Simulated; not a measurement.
# C4H8S: energies up the ladder, part 2 of 2

The task, for C4H8S: energies up the ladder.

Gaussian bases. The steps go on from the part before.

## 11. Single point, PBE0-D4/def2-SVP

The input, input.yaml:

```yaml
crystal:
  periodic: [false, false, false]
  atoms:
    - { symbol: C, position_ang: [0.69306529, -1.30442629, -0.43270481] }
    - { symbol: C, position_ang: [-0.70319517, -1.35905127, 0.1666679] }
    - { symbol: C, position_ang: [-1.3319017, 0.00118634, -0.08983874] }
    - { symbol: S, position_ang: [0.00449986, 1.22190905, 0.12205124] }
    - { symbol: C, position_ang: [1.33166571, -0.0264739, 0.08724653] }
    - { symbol: H, position_ang: [0.62309249, -1.26338647, -1.52333684] }
    - { symbol: H, position_ang: [1.2911307, -2.1805065, -0.17086734] }
    - { symbol: H, position_ang: [-1.30754724, -2.1615931, -0.26280023] }
    - { symbol: H, position_ang: [-0.63373017, -1.53500341, 1.24382794] }
    - { symbol: H, position_ang: [-2.13738553, 0.22939736, 0.6076264] }
    - { symbol: H, position_ang: [-1.72491858, 0.06949853, -1.10578142] }
    - { symbol: H, position_ang: [2.13929253, 0.32919287, -0.55195716] }
    - { symbol: H, position_ang: [1.72449179, -0.16334323, 1.09631653] }
basis:
  gaussian: { orbitals: def2-SVP }
hamiltonian:
  xc: pbe0
  dispersion: d4
```

Run with:

```bash
> dft run input.yaml --threads 4 --pin off --max-ram 10240MiB --backend cpu --events-out ev --progress --plain --runs-dir out
```

Log:

```text
Warning: RAYON_NUM_THREADS=4 ignored (pool sized by the plan → 4); use --threads N
Engine: dft, x86_64-unknown-linux-gnu
Functional definition: PBE0
  parameter a = 0.25
  parameter kappa = 0.804
  parameter beta = 0.06672455060314922
  exchange = (1 - a)*pbe_x(kappa = kappa, mu = beta*pi^2/3) + a*exact_x
  correlation = pbe_c(beta = beta)
1304 factors; their error is unknown
mean field evaluation 1: about -15092.1743 eV, gradient 5.1e1 eV
mean field evaluation 2: about -15088.0127 eV, gradient 6.5e1 eV
mean field evaluation 4: about -15098.6888 eV, gradient 8.6e-1 eV
mean field evaluation 8: about -15098.7210 eV, gradient 4.1e-2 eV
mean field -15098.72100603 eV, -554.8677626908 hartree, gradient 2.6e-5 eV, S^2 0.000000; 0 other end points of the search recorded, 0 dependent functions left out
reference -15098.72103129 eV, -554.8677636191 hartree; 24, 24 occupied and 90, 90 virtual orbitals, 1304 factors
Total energy: -15098.97297982 eV, -554.8770225570 hartree
```

Wall time 1 s (4 threads of Intel Xeon 6975P-C (Granite Rapids), shared host); peak memory 0.22 GiB.

## 12. Single point, PBE-D4/def2-SVP

input.yaml, as its differences from that of step 11:

```diff
@@ -19,3 +19,3 @@
 hamiltonian:
-  xc: pbe0
+  xc: pbe
   dispersion: d4
```

Run with:

```bash
> dft run input.yaml --threads 4 --pin off --max-ram 10240MiB --backend cpu --events-out ev --progress --plain --runs-dir out
```

Log:

```text
Warning: RAYON_NUM_THREADS=4 ignored (pool sized by the plan → 4); use --threads N
Engine: dft, x86_64-unknown-linux-gnu
Functional definition: PBE
  parameter kappa = 0.804
  parameter beta = 0.06672455060314922
  exchange = pbe_x(kappa = kappa, mu = beta*pi^2/3)
  correlation = pbe_c(beta = beta)
1301 factors; their error is unknown
mean field evaluation 1: about -15084.6198 eV, gradient 6.9e1 eV
mean field evaluation 2: about -15059.5195 eV, gradient 1.2e2 eV
mean field evaluation 4: about -15096.9211 eV, gradient 2.8e0 eV
mean field evaluation 8: about -15096.9396 eV, gradient 4.0e-2 eV
mean field evaluation 16: about -15096.8688 eV, gradient 2.2e-5 eV
mean field -15096.86875064 eV, -554.7996935609 hartree, gradient 2.2e-5 eV, S^2 0.000000; 0 other end points of the search recorded, 0 dependent functions left out
reference -15096.86878188 eV, -554.7996947089 hartree; 24, 24 occupied and 90, 90 virtual orbitals, 1301 factors
Total energy: -15097.17090297 eV, -554.8107974543 hartree
```

Wall time 0.96 s (4 threads of Intel Xeon 6975P-C (Granite Rapids), shared host); peak memory 0.15 GiB.

## 13. Single point, CCSD(T)/def2-TZVPP

input.yaml, as its differences from that of step 12:

```diff
@@ -17,5 +17,4 @@
 basis:
-  gaussian: { orbitals: def2-SVP }
-hamiltonian:
-  xc: pbe
-  dispersion: d4
+  gaussian: { orbitals: def2-TZVPP }
+correlation:
+  method: ccsd_t
```

Run with:

```bash
> dft run input.yaml --threads 4 --pin off --max-ram 10240MiB --backend cpu --events-out ev --progress --plain --runs-dir out
```

Log (excerpt; [...] marks lines left out):

```text
Warning: RAYON_NUM_THREADS=4 ignored (pool sized by the plan → 4); use --threads N
[...]
Functional definition: HF
[...]
1617 factors; integrals over basis functions are off by at most 8.9e-4 eV
[...]
mean field -15067.78928862 eV, -553.7310430425 hartree, gradient 1.3e-6 eV, S^2 0.000000; 0 other end points of the search recorded, 0 dependent functions left out
9 core orbitals not correlated: weight in the atoms' cores, before any rotation towards them, 1.000 or more for the frozen orbitals, at most 0.000 for the correlated occupied ones
reference -15067.78928862 eV, -553.7310430425 hartree; 15, 15 occupied and 254, 254 virtual orbitals, 1617 factors
second order -23.49369996 eV of doubles, -0.00000000 eV of singles
cycle   1  -24.20752918 eV  change   -7.1e-1 eV  update   9.8e-2
[...]
cycle   8  -24.88548652 eV  change    6.8e-6 eV  update   2.9e-5
perturbative correction -1.09826835 eV, -0.0403606174 hartree
Total energy: -15093.77304349 eV, -554.6859284213 hartree
```

Run time: 80 s. Hardware: 4 threads of Intel Xeon 6975P-C (Granite Rapids), shared host; peak memory 8.7 GiB.

## 14. Single point, MP2/def2-QZVPP

input.yaml, as its differences from that of step 13:

```diff
@@ -17,4 +17,4 @@
 basis:
-  gaussian: { orbitals: def2-TZVPP }
+  gaussian: { orbitals: def2-QZVPP.json }
 correlation:
-  method: ccsd_t
+  method: mp2
```

Run with:

```bash
> dft run input.yaml --threads 4 --pin off --max-ram 10240MiB --backend cpu --events-out ev --progress --plain --runs-dir out
```

Log:

```text
Warning: RAYON_NUM_THREADS=4 ignored (pool sized by the plan → 4); use --threads N
Engine: dft, x86_64-unknown-linux-gnu
Functional definition: HF
  exchange = exact_x
  correlation = 0
3182 factors; integrals over basis functions are off by at most 8.5e-4 eV
mean field evaluation 1: about -15064.3328 eV, gradient 3.7e1 eV
mean field evaluation 2: about -15064.5105 eV, gradient 3.7e1 eV
mean field evaluation 4: about -15068.2067 eV, gradient 5.1e0 eV
mean field evaluation 8: about -15068.2904 eV, gradient 2.3e-1 eV
mean field -15068.29072773 eV, -553.7494705896 hartree, gradient 2.3e-6 eV, S^2 0.000000; 0 other end points of the search recorded, 0 dependent functions left out
9 core orbitals not correlated: weight in the atoms' cores, before any rotation towards them, 1.000 or more for the frozen orbitals, at most 0.000 for the correlated occupied ones
reference -15068.29072773 eV, -553.7494705896 hartree; 15, 15 occupied and 514, 514 virtual orbitals, 3182 factors
second order -25.08541355 eV of doubles, -0.00000000 eV of singles
Total energy: -15093.37614128 eV, -554.6713425342 hartree
```

It took 36 s on 4 threads of Intel Xeon 6975P-C (Granite Rapids), shared host; peak memory 4.4 GiB.

## 15. Extrapolation to the basis-set limit

CCSD(T)/CBS estimate, frozen core: MP2 correlation extrapolated, CCSD(T) less MP2 from the smaller set, from def2-TZVPP and def2-QZVPP: mean field -15068.3598 eV, total -15097.1143 eV. The exponents are 7.88 (mean field) and 2.97 (correlation).

## 16. Geometries side by side

```tsv
level	C1–C2 (Å)	C1–C5 (Å)	C2–C3 (Å)	rotational constants (MHz)	dipole (D)	highest frequency (cm⁻¹)	CPU time
PBE0-D4/def2-TZVPP	1.5205	1.5203	1.5203	6081.9, 4422.5, 2827.7	2.09	3130	1.9 min
```

Constants are for the commonest isotopes at the equilibrium geometry; times are CPU times of the relaxations.

## 17. Total energies

```tsv
level	energy (eV)	CPU time
PBE-D4/def2-TZVPP	-15105.7400	7 s
r2SCAN-D4/def2-TZVPP	-15112.7609	13 s
B3LYP-D4/def2-TZVPP	-15117.1994	11 s
wB97M-V/def2-TZVPP	-15113.1938	26 s
B2PLYP/def2-TZVPP	-15108.5085	24 s
LDA/def2-TZVPP	-15038.4391	4.5 s
PBE0-D4/def2-SVP	-15098.9730	3.2 s
PBE-D4/def2-SVP	-15097.1709	2.9 s
CCSD(T)/def2-TZVPP	-15093.7730	5.1 min
MP2/def2-QZVPP	-15093.3761	2.1 min
CCSD(T)/CBS	-15097.1143	-
```

## 18. What came out

This closing draws on all 2 parts.

| quantity | value |
| --- | --- |
| C1–C2 at PBE0-D4/def2-TZVPP | 1.520 Å |
| C1–C5 at PBE0-D4/def2-TZVPP | 1.520 Å |
| C2–C3 at PBE0-D4/def2-TZVPP | 1.520 Å |
| frequencies at PBE0-D4/def2-TZVPP | 114 to 3130 cm⁻¹ |
| energy at CCSD(T)/CBS | -15097.114 eV |

**Reading.** No mode is imaginary, so the geometry is a minimum. These totals serve in differences with atoms or fragments at the same level; alone they don't rank the methods.
